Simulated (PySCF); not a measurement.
**PO (Phosphorus monoxide): UB3LYP/6-31G(d) (spherical functions)**

Aim: the vertical ionisation energy of PO (Phosphorus monoxide) at UB3LYP/6-31G* (spherical functions), from 2 runs. 

The calculation is run with PySCF 2.14.0.

4 further runs of the same task are left out: 4 set aside as unsound or not needed.

### Step 1. Starting point

PO has 2 atoms, charge 0, and is taken as a doublet. SMILES: `O=[P]`. Geometry: relaxed at PBE0-D4/def2-TZVP.

Bond lengths: O1–P2 1.474 Å.

### Step 2. The energy at UB3LYP/6-31G(d) (spherical functions)

job.py reads:

```python
from pyscf import gto, dft

molecule = gto.M(
    atom='''
O    0.000000   0.000000  -0.009450
P    0.000000   0.000000   1.464540
''',
    basis='6-31g*',
    max_memory=1860,
    verbose=3,
    spin=1,
)

ks = dft.UKS(molecule, xc='b3lyp')
ks.grids.level = 5
ks.conv_tol = 1e-10
ks.kernel()
if not ks.converged:
    ks = ks.newton().run(ks.mo_coeff, ks.mo_occ)

energy = ks.e_tot
print(f'total energy: {energy:.8f} hartree')
```

Started as:

```
OMP_NUM_THREADS=1 python job.py
```

Log:

```text
converged SCF energy = -416.52590773564  <S^2> = 0.75250274  2S+1 = 2.0025012
total energy: -416.52590774 hartree
```

Wall time 3.6 s (1 thread of Arm Neoverse V2, shared host); peak memory 0.21 GiB.

### Step 3. The singlet cation

input.py reads:

```python
from pyscf import gto, dft

molecule = gto.M(
    atom=[
    ('O', (0.000000, -0.000000, -0.009450)),
    ('P', (-0.000000, 0.000000, 1.464540)),
],
    verbose=3,
    spin=0,
    max_memory=1860,
    charge=1,
    basis='6-31g*',
)

myscf = dft.RKS(molecule)
myscf.xc = 'b3lyp'
myscf.conv_tol = 1e-10
myscf.grids.level = 5
myscf.kernel()
if not myscf.converged:
    myscf = myscf.newton().run(myscf.mo_coeff, myscf.mo_occ)

etot = myscf.e_tot
print('E = %.10f Eh' % etot)
```

Started as:

```
OMP_NUM_THREADS=1 python input.py
```

Log:

```text
converged SCF energy = -416.216031982121
E = -416.2160319821 Eh
```

Run time: 1.9 s. Hardware: 1 thread of Arm Neoverse V2, shared host; peak memory 0.2 GiB.

### Step 4. Results

At UB3LYP/6-31G* (spherical functions):

```
                                          quantity          value
                          doublet PO: total energy  -416.52591 Eh
                         doublet PO: dipole moment         1.93 D
    doublet PO: HOMO energy (highest over α and β)       -5.21 eV
     doublet PO: LUMO energy (lowest over α and β)       -3.25 eV
                                  doublet PO: ⟨S²⟩          0.753
                      singlet cation: total energy  -416.21603 Eh
                       singlet cation: HOMO energy      -19.25 eV
                       singlet cation: LUMO energy      -11.67 eV
                     singlet cation: HOMO–LUMO gap        7.59 eV
vertical ionisation energy (to the singlet cation)       8.432 eV
```

**Reading.** The vertical ionisation energy comes to 8.43 eV (814 kJ/mol). 
